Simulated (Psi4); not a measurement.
# NO2F (SMILES O=[N+]([O-])F) at DSD-PBEP86/cc-pVTZ (density fitting for correlation)

What is the vertical ionisation energy of NO2F at DSD-PBEP86/cc-pVTZ (density fitting for correlation)? 

The results are computed with Psi4 1.11.

## 1. The system as given

The species is NO2F (4 atoms), meant as a singlet with charge 0. As SMILES, `O=[N+]([O-])F`. The coordinates come from a PBE0-D4/def2-TZVP relaxation.

Bond lengths: O1–N2 1.170 Å, N2–O3 1.170 Å, N2–F4 1.442 Å. Angles: O1–N2–O3 135.6°, O1–N2–F4 112.2°, O3–N2–F4 112.2°.

## 2. A single-point energy at DSD-PBEP86/cc-pVTZ (density fitting for correlation)

File calc.inp:

```
memory 2200 MB

molecule geom {
  0 1
  O      0.188290     0.469930     1.120250
  N      0.079720    -0.071800     0.089140
  O      0.476580    -1.068680    -0.376880
  F     -0.744590     0.670550    -0.832510
  symmetry c1
}

set globals {
  puream               true
  e_convergence        1e-09
  d_convergence        1e-08
  scf_type             pk
  dft_radial_points    99
  dft_spherical_points 590
  num_frozen_docc      4
}

result, w = energy('dsd-pbep86/cc-pVTZ', return_wfn=True)
```

Launch:

```sh
psi4 calc.inp calc.out -n 1
```

calc.out:

```text
[...]
  Running in c1 symmetry.
[...]
  Nuclear repulsion =  124.476506262533732
[...]
  Multiplicity = 1
[...]
  Nalpha       = 16
  Nbeta        = 16
[...]
    Number of basis functions: 120
[...]
   @RKS iter   1:  -303.90272921420319   -1.50939e-01   6.21411e-03 ADIIS/DIIS
[...]
   @RKS iter  12:  -304.08773241239527   -1.53477e-12   8.89123e-09 DIIS
[...]
    Orbital Energies [Eh]
    ---------------------
    Doubly Occupied:
       1A    -25.803561     2A    -20.183604     3A    -20.183559
       4A    -15.527507     5A     -1.633621     6A     -1.476901
       7A     -1.415869     8A     -0.891056     9A     -0.789575
      10A     -0.777937    11A     -0.748599    12A     -0.631919
      13A     -0.607510    14A     -0.529228    15A     -0.501086
      16A     -0.491623
[...]
  @RKS Final Energy:  -304.08773241239527
   => Energetics <=
    Nuclear Repulsion Energy =            124.4765062625337322
    One-Electron Energy =                -665.7493009710137812
    Two-Electron Energy =                 246.9724437585544194
    DFT Exchange-Correlation Energy =      -9.7873814624695878
    Empirical Dispersion Energy =           0.0000000000000000
    VV10 Nonlocal Energy =                  0.0000000000000000
    Total Energy =                       -304.0877324123952690
[...]
 Multipole Moments:
 ------------------------------------------------------------------------------------
     Multipole            Electronic (a.u.)      Nuclear  (a.u.)        Total (a.u.)
 ------------------------------------------------------------------------------------
 L = 1.  Multiply by 2.5417464519 to convert [e a0] to [Debye]
 Dipole X            :         -0.6351719            0.6708565            0.0356847
 Dipole Y            :          0.5720002           -0.6041481           -0.0321479
 Dipole Z            :         -0.7101665            0.7500699            0.0399035
 Magnitude           :                                                    0.0624433
[...]
```

Wall time 23 s (1 thread of Intel Xeon Platinum 8259CL at 2.50GHz (Skylake/Cascade Lake), shared host); peak memory 0.78 GiB.

## 3. The doublet cation at the same level

File fno2.xyz:

```xyz
4
FNO2
O      0.188290     0.469930     1.120250
N      0.079720    -0.071800     0.089140
O      0.476580    -1.068680    -0.376880
F     -0.744590     0.670550    -0.832510
```

File run.py:

```python
import psi4

psi4.set_memory(2200000000)
psi4.set_num_threads(1)
psi4.set_output_file('fno2.out', False)

with open('fno2.xyz') as f:
    atoms = ''.join(f.readlines()[2:])
mol = psi4.geometry('1 2\n' + atoms + 'symmetry c1')

psi4.set_options({
    'reference': 'uks',
    'puream': True,
    'e_convergence': 1e-09,
    'd_convergence': 1e-08,
    'scf_type': 'pk',
    'dft_radial_points': 99,
    'dft_spherical_points': 590,
    'num_frozen_docc': 4,
    'maxiter': 100,
})

E, wfn = psi4.energy("dsd-pbep86/cc-pVTZ", molecule=mol, return_wfn=True)
print(f'total energy {E:.8f} hartree = {E * 27.211386:.5f} eV')
for k, v in sorted(psi4.core.scalar_variables().items()):
    print(f'{k:45s} {v:18.10f}')
```

Launch:

```sh
python run.py
```

fno2.out:

```text
[...]
  Running in c1 symmetry.
[...]
  Nuclear repulsion =  124.476506262533732
[...]
  Multiplicity = 2
[...]
  Nalpha       = 16
  Nbeta        = 15
[...]
    Number of basis functions: 120
[...]
   @UKS iter   1:  -303.38098659550110    3.70804e-01   5.87080e-03 ADIIS/DIIS
[...]
   @UKS iter  29:  -303.59103619559988    2.22826e-11   6.64742e-09 DIIS
[...]
   @S^2 Observed:                8.492690593E-01
[...]
    Orbital Energies [Eh]
    ---------------------
    Alpha Occupied:
       1A    -26.107214     2A    -20.618518     3A    -20.618477
       4A    -15.868533     5A     -2.000715     6A     -1.821316
       7A     -1.780850     8A     -1.243669     9A     -1.165149
      10A     -1.126351    11A     -1.121862    12A     -0.981658
      13A     -0.899328    14A     -0.898330    15A     -0.896036
      16A     -0.887098
    Alpha Virtual:
      17A     -0.340323    18A     -0.207706    19A     -0.016445
      20A      0.137519    21A      0.183114    22A      0.220269
      23A      0.236683    24A      0.283917    25A      0.358807
[...]
  @UKS Final Energy:  -303.59103619559988
   => Energetics <=
    Nuclear Repulsion Energy =            124.4765062625337322
    One-Electron Energy =                -654.5578759768280861
    Two-Electron Energy =                 236.1433857309309872
    DFT Exchange-Correlation Energy =      -9.6530522122364921
    Empirical Dispersion Energy =           0.0000000000000000
    VV10 Nonlocal Energy =                  0.0000000000000000
    Total Energy =                       -303.5910361955999406
[...]
 Multipole Moments:
 ------------------------------------------------------------------------------------
     Multipole            Electronic (a.u.)      Nuclear  (a.u.)        Total (a.u.)
 ------------------------------------------------------------------------------------
 L = 1.  Multiply by 2.5417464519 to convert [e a0] to [Debye]
 Dipole X            :         -0.2910835            0.6708565            0.3797730
 Dipole Y            :          0.2621282           -0.6041481           -0.3420199
 Dipole Z            :         -0.3254520            0.7500699            0.4246179
 Magnitude           :                                                    0.6644588
[...]
```

Standard output:

```text
total energy -304.08694260 hartree = -8274.62717 eV
CURRENT ENERGY                                   -304.0869425996
CURRENT REFERENCE ENERGY                         -303.5910361956
DD SOLVATION ENERGY                                 0.0000000000
DFT FUNCTIONAL TOTAL ENERGY                      -303.5910361956
DFT TOTAL ENERGY                                 -304.0869425996
DFT VV10 ENERGY                                     0.0000000000
DFT XC ENERGY                                      -9.6530522122
DOUBLE-HYBRID CORRECTION ENERGY                    -0.4959064040
DSD-PBEP86 DOUBLE-HYBRID CORRECTION ENERGY         -0.4959064040
DSD-PBEP86 TOTAL ENERGY                          -304.0869425996
GRID ELECTRONS ALPHA                               16.0000000402
GRID ELECTRONS BETA                                15.0000000320
GRID ELECTRONS TOTAL                               31.0000000722
NUCLEAR REPULSION ENERGY                          124.4765062625
ONE-ELECTRON ENERGY                              -654.5578759768
PCM POLARIZATION ENERGY                             0.0000000000
PE ENERGY                                           0.0000000000
SCF ITERATION ENERGY                             -303.5910361956
SCF ITERATIONS                                     29.0000000000
SCF TOTAL ENERGY                                 -303.5910361956
TWO-ELECTRON ENERGY                               236.1433857309
XC GRID RADIAL POINTS                              99.0000000000
XC GRID SPHERICAL POINTS                          590.0000000000
XC GRID TOTAL POINTS                           221566.0000000000
```

It took 58 s on 1 thread of Intel Xeon Platinum 8259CL at 2.50GHz (Skylake/Cascade Lake), shared host; peak memory 0.77 GiB.

## 4. Results

Level: DSD-PBEP86/cc-pVTZ (density fitting for correlation), 4 core orbitals frozen.

| quantity | value |
| --- | --- |
| singlet NO2F: total energy | -304.58634 Eh |
| singlet NO2F: HOMO energy (SCF part's orbitals) | -13.38 eV |
| singlet NO2F: LUMO energy (SCF part's orbitals) | 0.18 eV |
| singlet NO2F: HOMO–LUMO gap (SCF part's orbitals) | 13.56 eV |
| doublet cation: total energy | -304.08694 Eh |
| doublet cation: HOMO energy (SCF part's orbitals) (highest over α and β) | -21.07 eV |
| doublet cation: LUMO energy (SCF part's orbitals) (lowest over α and β) | -13.35 eV |
| doublet cation: ⟨S²⟩ | 0.849 |
| vertical ionisation energy (to the doublet cation) | 13.589 eV |

**Reading.** Removing an electron at fixed nuclei costs 13.59 eV (1311 kJ/mol). The negative HOMO energy of the first species, 13.38 eV, lies 0.21 eV below that difference.
